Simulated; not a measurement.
Born–Oppenheimer molecular dynamics of BH₃O (5 atoms, charge 0, multiplicity 1). It goes on from the last frame of an earlier run, with new velocities.

All numbers below come from an electronic-structure code, RKS PBE/def2-SVP.

- ensemble: NVE (velocity Verlet)
- time step: 0.5 fs
- steps asked: 100
- starting velocities drawn for: 1000 K
- seed: 328573

Frames 0.5 fs apart, positions in Å.

Velocities at 30 fs (Å/ps):

```
B -10.36 -0.34 1.23
O 4.48 1.47 -0.57
H 3.01 -14.90 -22.42
H 9.71 -9.92 39.64
H 27.28 5.04 -21.24
```

```xyz
5
Properties=species:S:1:pos:R:3 time_fs=30 energy_less_start_eV=0.115 T=707
B -0.015 -0.028 -0.011
O 0.006 -0.095 1.370
H -0.841 -0.472 1.745
H 1.025 -0.027 -0.513
H -1.103 0.087 -0.597
5
Properties=species:S:1:pos:R:3 time_fs=30.5 energy_less_start_eV=0.113 T=711
B -0.021 -0.028 -0.010
O 0.008 -0.095 1.370
H -0.839 -0.478 1.733
H 1.031 -0.031 -0.494
H -1.089 0.089 -0.607
5
Properties=species:S:1:pos:R:3 time_fs=31 energy_less_start_eV=0.110 T=719
B -0.026 -0.028 -0.009
O 0.010 -0.094 1.369
H -0.835 -0.482 1.721
H 1.041 -0.035 -0.477
H -1.075 0.091 -0.618
5
Properties=species:S:1:pos:R:3 time_fs=31.5 energy_less_start_eV=0.109 T=719
B -0.032 -0.028 -0.007
O 0.012 -0.094 1.369
H -0.830 -0.485 1.708
H 1.053 -0.039 -0.463
H -1.060 0.092 -0.628
5
Properties=species:S:1:pos:R:3 time_fs=32 energy_less_start_eV=0.117 T=699
B -0.038 -0.028 -0.006
O 0.014 -0.094 1.368
H -0.824 -0.485 1.696
H 1.067 -0.042 -0.450
H -1.047 0.092 -0.639
5
Properties=species:S:1:pos:R:3 time_fs=32.5 energy_less_start_eV=0.135 T=652
B -0.044 -0.028 -0.004
O 0.015 -0.094 1.368
H -0.818 -0.483 1.684
H 1.082 -0.045 -0.438
H -1.034 0.091 -0.650
5
Properties=species:S:1:pos:R:3 time_fs=33 energy_less_start_eV=0.163 T=582
B -0.049 -0.028 -0.001
O 0.017 -0.094 1.367
H -0.813 -0.481 1.673
H 1.098 -0.046 -0.428
H -1.024 0.090 -0.662
5
Properties=species:S:1:pos:R:3 time_fs=33.5 energy_less_start_eV=0.195 T=499
B -0.054 -0.027 0.001
O 0.019 -0.094 1.366
H -0.810 -0.478 1.664
H 1.113 -0.048 -0.420
H -1.015 0.088 -0.675
5
Properties=species:S:1:pos:R:3 time_fs=34 energy_less_start_eV=0.227 T=418
B -0.058 -0.027 0.004
O 0.020 -0.094 1.365
H -0.809 -0.474 1.657
H 1.127 -0.048 -0.412
H -1.009 0.086 -0.688
5
Properties=species:S:1:pos:R:3 time_fs=34.5 energy_less_start_eV=0.253 T=350
B -0.062 -0.027 0.006
O 0.022 -0.094 1.364
H -0.810 -0.470 1.652
H 1.139 -0.048 -0.406
H -1.005 0.084 -0.702
5
Properties=species:S:1:pos:R:3 time_fs=35 energy_less_start_eV=0.272 T=303
B -0.065 -0.026 0.009
O 0.023 -0.095 1.363
H -0.815 -0.465 1.650
H 1.148 -0.047 -0.400
H -1.003 0.080 -0.716
5
Properties=species:S:1:pos:R:3 time_fs=35.5 energy_less_start_eV=0.282 T=276
B -0.067 -0.026 0.012
O 0.025 -0.095 1.362
H -0.821 -0.461 1.650
H 1.155 -0.045 -0.396
H -1.003 0.077 -0.730
```

Of the whole run (50 fs, mean temperature of the second half 659 K): The conserved energy stayed within 0.35 meV per atom of its start (net change 0.2 meV per atom), so the integration is sound. A run of 0.05 ps of so small a system gives no equilibrium averages.

The run took 45 s on 1 thread of Arm Neoverse V2, on a shared host, peak memory 0.08 GiB.
